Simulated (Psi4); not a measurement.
# M06-2X/def2-SVPD run of [B2H5]− (SMILES B[BH3-]), part 2 of 2

Psi4 1.11. Earlier steps stand in the parts before.

## 3. The triplet, same level

Contents of b2h5.json:

```json
{
 "schema_name": "qcschema_input",
 "schema_version": 1,
 "molecule": {
  "schema_name": "qcschema_molecule",
  "schema_version": 2,
  "symbols": ["B", "B", "H", "H", "H", "H", "H"],
  "geometry": [0.39686138, -1.53748117, 0.89639159, -0.22659706, 1.15938477, -0.66023251, 2.38511783, -2.13221578, 1.83112572, -1.14577874, -3.17139507, 1.24245713, -1.00444613, 0.70216554, -2.82525394, -1.96947257, 2.32455211, 0.39204258, 1.56433418, 2.65498962, -0.87653057],
  "molecular_charge": -1,
  "molecular_multiplicity": 3,
  "fix_symmetry": "c1"
 },
 "driver": "energy",
 "model": {
  "method": "m06-2x",
  "basis": "def2-SVPD"
 },
 "keywords": {
  "reference": "uks",
  "puream": true,
  "e_convergence": 1e-09,
  "d_convergence": 1e-08,
  "scf_type": "pk",
  "dft_radial_points": 99,
  "dft_spherical_points": 590,
  "maxiter": 200
 }
}
```

Run with:

```console
psi4 --qcschema b2h5.json -n 1 --memory 1600MB
```

stdout:

```text
Psi4 1.11 release

  ==> Input QCSchema <==

--------------------------------------------------------------------------
{'id': None,
 'molecule': {'extras': {},
              'fix_com': False,
              'fix_orientation': False,
              'fix_symmetry': 'c1',
              'geometry': [0.39686138, -1.53748117, 0.89639159, -0.22659706, 1.15938477, -0.66023251, 2.38511783,
                           -2.13221578, 1.83112572, -1.14577874, -3.17139507, 1.24245713, -1.00444613, 0.70216554,
                           -2.82525394, -1.96947257, 2.32455211, 0.39204258, 1.56433418, 2.65498962, -0.87653057],
              'molecular_charge': -1.0,
              'molecular_multiplicity': 3.0,
              'name': 'B2H5',
              'provenance': {'creator': 'QCElemental',
                             'routine': 'qcelemental.molparse.from_schema',
                             'version': '0.51.2'},
              'schema_name': 'qcschema_molecule',
              'schema_version': 3,
              'symbols': ['B', 'B', 'H', 'H', 'H', 'H', 'H'],
              'validated': True},
 'provenance': {'creator': 'QCElemental', 'routine': 'qcelemental.models.v1.results', 'version': '0.51.2'},
 'schema_name': 'qcschema_atomic_input',
 'schema_version': 2,
 'specification': {'driver': 'energy',
                   'extras': {},
                   'keywords': {'d_convergence': 1e-08,
                                'dft_radial_points': 99,
                                'dft_spherical_points': 590,
                                'e_convergence': 1e-09,
                                'maxiter': 200,
                                'puream': True,
                                'reference': 'uks',
                                'scf_type': 'pk'},
                   'model': {'basis': 'def2-SVPD', 'method': 'm06-2x'},
                   'program': '',
                   'protocols': {'error_correction': {'default_policy': True, 'policies': None},
                                 'native_files': 'none',
                                 'schema_name': 'qcschema_atomic_protocols',
                                 'stdout': True,
                                 'wavefunction': 'none'},
                   'schema_name': 'qcschema_atomic_specification'}}
--------------------------------------------------------------------------

   => Loading Basis Set <=

    Name: DEF2-SVPD
    Role: ORBITAL
    Keyword: BASIS

         ---------------------------------------------------------
                                   SCF
                              UKS Reference
                        1 Threads,   1525 MiB Core
         ---------------------------------------------------------

  ==> Geometry <==

    Molecular point group: c1
    Full point group: C1

    Geometry (in Bohr), charge = -1, multiplicity = 3:

       Center              X                  Y                   Z               Mass
    ------------   -----------------  -----------------  -----------------  -----------------
         B            0.333925061444    -1.397723590022     0.809098979738    11.009305360000
         B           -0.289533378556     1.299142349978    -0.747525120262    11.009305360000
         H            2.322181511444    -1.992458200022     1.743833109738     1.007825032230
         H           -1.208715058556    -3.031637490022     1.155164519738     1.007825032230
         H           -1.067382448556     0.841923119978    -2.912546550262     1.007825032230
         H           -2.032408888556     2.464309689978     0.304749969738     1.007825032230
         H            1.501397861444     2.794747199978    -0.963823180262     1.007825032230

  Running in c1 symmetry.

  Rotational constants: A =      2.83911  B =      0.61519  C =      0.57313 [cm^-1]
  Rotational constants: A =  85114.29452  B =  18442.84324  C =  17182.06861 [MHz]
  Nuclear repulsion =   26.045679671815392

  Charge       = -1
  Multiplicity = 3
  Electrons    = 16
  Nalpha       = 9
  Nbeta        = 7

  ==> Algorithm <==

  SCF Algorithm Type is PK.
  DIIS enabled.
  MOM disabled.
  Fractional occupation disabled.
  Guess Type is SAD.
  Energy threshold   = 1.00e-09
  Density threshold  = 1.00e-08
  Integral threshold = 1.00e-12

  ==> Primary Basis <==

  Basis Set: DEF2-SVPD
    Blend: DEF2-SVPD
    Number of shells: 36
    Number of basis functions: 80
    Number of Cartesian functions: 84
    Spherical Harmonics?: true
    Max angular momentum: 2

  ==> DFT Potential <==

   => LibXC <=

    Version 7.1.2

   => Composite Functional: M06-2X <=

    Deriv               =              1
    GGA                 =           TRUE
    Meta                =           TRUE

    Exchange Hybrid     =           TRUE
    MP2 Hybrid          =          FALSE

   => Exchange Functionals <=

    1.0000   XC_HYB_MGGA_X_M06_2X

   => Exact (HF) Exchange <=

    0.5400               HF

   => Correlation Functionals <=

    1.0000   XC_MGGA_C_M06_2X

   => LibXC Density Thresholds  <==

    XC_MGGA_C_M06_2X:  1.00E-12
    XC_HYB_MGGA_X_M06_2X:  1.00E-15

   => Molecular Quadrature <=

    Radial Scheme          =       TREUTLER
    Pruning Scheme         =           NONE
    Nuclear Scheme         =       TREUTLER

    Blocking Scheme        =         OCTREE
    BS radius alpha        =              1
    Pruning alpha          =              1
    Radial Points          =             99
    Spherical Points       =            590
    Total Points           =         392513
    Total Blocks           =           2824
    Max Points             =            256
    Max Functions          =             80
    Weights Tolerance      =       1.00E-15

  ==> Integral Setup <==

  Using in-core PK algorithm.
   Calculation information:
      Number of atoms:                   7
      Number of AO shells:              36
      Number of primitives:             58
      Number of atomic orbitals:        84
      Number of basis functions:        80

      Integral cutoff                 1.00e-12
      Number of threads:                 1

  Performing in-core PK
  Using 10500840 doubles for integral storage.
  We computed 222094 shell quartets total.
  Whereas there are 222111 unique shell quartets.

  ==> DiskJK: Disk-Based J/K Matrices <==

    J tasked:                  Yes
    K tasked:                  Yes
    wK tasked:                  No
    Memory [MiB]:              312
    Schwarz Cutoff:          1E-12

  Cached 33.4% of DFT collocation blocks in 0.723 [GiB].

  Minimum eigenvalue in the overlap matrix is 1.5977965299E-04.
  Reciprocal condition number of the overlap matrix is 1.9675191183E-05.
    Using symmetric orthogonalization.

  ==> Pre-Iterations <==

  SCF Guess: Superposition of Atomic Densities via on-the-fly atomic UHF (no occupation information).

   -------------------------
    Irrep   Nso     Nmo
   -------------------------
     A         80      80
   -------------------------
    Total      80      80
   -------------------------

  ==> Iterations <==

                        Total Energy        Delta E     RMS |[F,P]|

   @UKS iter SAD:   -51.81050013727121   -5.18105e+01   0.00000e+00
   @UKS iter   1:   -52.18015272055383   -3.69653e-01   6.82858e-03 ADIIS/DIIS
   @UKS iter   2:   -52.15711196583091    2.30408e-02   7.61167e-03 ADIIS/DIIS
   @UKS iter   3:   -52.46051871501166   -3.03407e-01   7.10811e-04 ADIIS/DIIS
   @UKS iter   4:   -52.46832154638455   -7.80283e-03   4.54527e-04 ADIIS/DIIS
   @UKS iter   5:   -52.47215754983598   -3.83600e-03   2.99003e-04 ADIIS/DIIS
   @UKS iter   6:   -52.47513767126502   -2.98012e-03   2.04269e-04 ADIIS/DIIS
   @UKS iter   7:   -52.47742643169870   -2.28876e-03   1.05279e-04 ADIIS/DIIS
   @UKS iter   8:   -52.47824025385696   -8.13822e-04   4.76048e-05 DIIS
   @UKS iter   9:   -52.47839607329485   -1.55819e-04   2.24847e-05 DIIS
   @UKS iter  10:   -52.47843484927830   -3.87760e-05   7.30036e-06 DIIS
   @UKS iter  11:   -52.47843596364275   -1.11436e-06   3.16734e-06 DIIS
   @UKS iter  12:   -52.47843607988681   -1.16244e-07   1.16850e-06 DIIS
   @UKS iter  13:   -52.47843608951256   -9.62575e-09   2.37256e-07 DIIS
   @UKS iter  14:   -52.47843609007411   -5.61549e-10   6.67242e-08 DIIS
   @UKS iter  15:   -52.47843609018976   -1.15648e-10   3.93022e-08 DIIS
   @UKS iter  16:   -52.47843609023799   -4.82316e-11   1.72480e-08 DIIS
   @UKS iter  17:   -52.47843609024995   -1.19584e-11   7.02394e-09 DIIS
  Energy and wave function converged.

  ==> Post-Iterations <==

   Electrons on quadrature grid:
      Nalpha   =    9.0000000235 ; deviation = 2.348e-08
      Nbeta    =    7.0000000366 ; deviation = 3.657e-08
      Ntotal   =   16.0000000600 ; deviation = 6.005e-08

   @Spin Contamination Metric:   6.706957384E-03
   @S^2 Expected:                2.000000000E+00
   @S^2 Observed:                2.006706957E+00
   @S   Expected:                1.000000000E+00
   @S   Observed:                1.000000000E+00

    Orbital Energies [Eh]
    ---------------------

    Alpha Occupied:

       1A     -6.834046     2A     -6.828171     3A     -0.431466
       4A     -0.322978     5A     -0.213776     6A     -0.188429
       7A     -0.166826     8A     -0.146244     9A      0.027334

    Alpha Virtual:

      10A      0.175051    11A      0.199628    12A      0.285066
      13A      0.294786    14A      0.297171    15A      0.306205
      16A      0.317757    17A      0.325358    18A      0.343194
      19A      0.353160    20A      0.358238    21A      0.372576
      22A      0.375265    23A      0.399011    24A      0.410811
      25A      0.440930    26A      0.471859    27A      0.498866
      28A      0.505640    29A      0.528504    30A      0.532375
      31A      0.536846    32A      0.553504    33A      0.563847
      34A      0.572778    35A      0.588591    36A      0.599013
      37A      0.603081    38A      0.614755    39A      0.621224
      40A      0.658687    41A      0.672799    42A      0.698497
      43A      0.724068    44A      0.803349    45A      0.823654
      46A      0.838889    47A      0.840036    48A      0.858049
      49A      0.883189    50A      0.906614    51A      1.122297
      52A      1.145640    53A      1.222091    54A      1.249833
      55A      1.294126    56A      1.302775    57A      1.395869
      58A      1.444976    59A      1.574029    60A      1.600318
      61A      1.608834    62A      1.797886    63A      1.798982
      64A      1.873324    65A      1.897598    66A      1.962720
      67A      1.989144    68A      2.050106    69A      2.141991
      70A      2.210904    71A      2.218336    72A      2.262585
      73A      2.412818    74A      2.460609    75A      2.516862
      76A      2.663727    77A      2.693083    78A      2.747445
      79A      2.810527    80A      2.867284

    Beta Occupied:

       1A     -6.832404     2A     -6.821237     3A     -0.382611
       4A     -0.282122     5A     -0.195312     6A     -0.162995
       7A     -0.133826

    Beta Virtual:

       8A      0.056796     9A      0.160721    10A      0.172304
      11A      0.189646    12A      0.257745    13A      0.264500
      14A      0.273532    15A      0.294638    16A      0.298880
      17A      0.310640    18A      0.311144    19A      0.320101
      20A      0.322652    21A      0.341390    22A      0.365915
      23A      0.395092    24A      0.397659    25A      0.423645
      26A      0.478925    27A      0.496610    28A      0.498282
      29A      0.515160    30A      0.527402    31A      0.533954
      32A      0.545165    33A      0.560585    34A      0.564552
      35A      0.567908    36A      0.569157    37A      0.584625
      38A      0.591925    39A      0.606088    40A      0.640554
      41A      0.661397    42A      0.671612    43A      0.752028
      44A      0.815063    45A      0.838665    46A      0.839643
      47A      0.853438    48A      0.872648    49A      0.903778
      50A      0.959922    51A      1.139595    52A      1.166171
      53A      1.237580    54A      1.256883    55A      1.299748
      56A      1.350904    57A      1.450147    58A      1.476263
      59A      1.646707    60A      1.662110    61A      1.669345
      62A      1.821225    63A      1.826342    64A      1.899360
      65A      1.900955    66A      1.998997    67A      2.047358
      68A      2.063387    69A      2.172242    70A      2.242812
      71A      2.248424    72A      2.294989    73A      2.441921
      74A      2.485158    75A      2.568871    76A      2.692432
      77A      2.735793    78A      2.773789    79A      2.864315
      80A      2.937755

    Final Occupation by Irrep:
              A
    DOCC [     7 ]
    SOCC [     2 ]
    NA   [     9 ]
    NB   [     7 ]

  @UKS Final Energy:   -52.47843609024995

   => Energetics <=

    Nuclear Repulsion Energy =             26.0456796718153925
    One-Electron Energy =                -123.1942848487019546
    Two-Electron Energy =                  49.5163218926873441
    DFT Exchange-Correlation Energy =      -4.8461528060507337
    Empirical Dispersion Energy =           0.0000000000000000
    VV10 Nonlocal Energy =                  0.0000000000000000
    Total Energy =                        -52.4784360902499500

  UHF NO Occupations:
  HONO-2 :    7  A 1.9988691
  HONO-1 :    8  A 1.0000000
  HONO-0 :    9  A 1.0000000
  LUNO+0 :   10  A 0.0011309
  LUNO+1 :   11  A 0.0008474
  LUNO+2 :   12  A 0.0006047
  LUNO+3 :   13  A 0.0004736

Computation Completed

Properties will be evaluated at   0.000000,   0.000000,   0.000000 [a0]

Properties computed using the SCF density matrix

 Multipole Moments:

 ------------------------------------------------------------------------------------
     Multipole            Electronic (a.u.)      Nuclear  (a.u.)        Total (a.u.)
 ------------------------------------------------------------------------------------

 L = 1.  Multiply by 2.5417464519 to convert [e a0] to [Debye]
 Dipole X            :          0.2137163           -0.2629686           -0.0492524
 Dipole Y            :         -0.4121324            0.5839781            0.1718457
 Dipole Z            :          0.2678757           -0.3647528           -0.0968771
 Magnitude           :                                                    0.2033271

 ------------------------------------------------------------------------------------

	total time  =         92 seconds =       1.53 minutes

    Psi4 run time: 0:01:32.11
```

The result, in JSON:

```text
{
 "driver": "energy",
 "model": {
  "method": "m06-2x",
  "basis": "def2-SVPD"
 },
 "success": true,
 "return_result": -52.47843609024995,
 "properties": {
  "calcinfo_nbasis": 80,
  "calcinfo_nmo": 80,
  "calcinfo_nalpha": 9,
  "calcinfo_nbeta": 7,
  "calcinfo_natom": 7,
  "nuclear_repulsion_energy": 26.045679671815392,
  "return_energy": -52.47843609024995,
  "scf_one_electron_energy": -123.19428484870195,
  "scf_two_electron_energy": 49.516321892687344,
  "scf_xc_energy": -4.846152806050734,
  "scf_dipole_moment": [-0.049252354691971006, 0.17184567419074825, -0.09687712651964353],
  "scf_total_energy": -52.47843609024995,
  "scf_iterations": 17
 }
}
```

Run time: 94 s. Hardware: 1 thread of Intel Xeon Platinum 8375C at 2.90GHz (Ice Lake), shared host; peak memory 1.1 GiB.

## 4. Summary of results

The summary covers parts 1 to 2.

At M06-2X/def2-SVPD:

| quantity | value |
| --- | --- |
| singlet: total energy | -52.60096 Eh |
| singlet: HOMO energy | -2.74 eV |
| singlet: LUMO energy | 4.72 eV |
| singlet: HOMO–LUMO gap (to an unbound level, set by the basis) | 7.46 eV |
| triplet: total energy | -52.47844 Eh |
| triplet: HOMO energy (highest over α and β) | 0.74 eV |
| triplet: LUMO energy (lowest over α and β) | 1.55 eV |
| triplet: ⟨S²⟩ | 2.007 |
| vertical energy of the triplet above the singlet | 3.334 eV |

**Reading.** At this shape the triplet lies 3.33 eV (322 kJ/mol) above the singlet. The HOMO (triplet) lies at positive energy, 0.74 eV; only total energies tell whether the electron is bound.
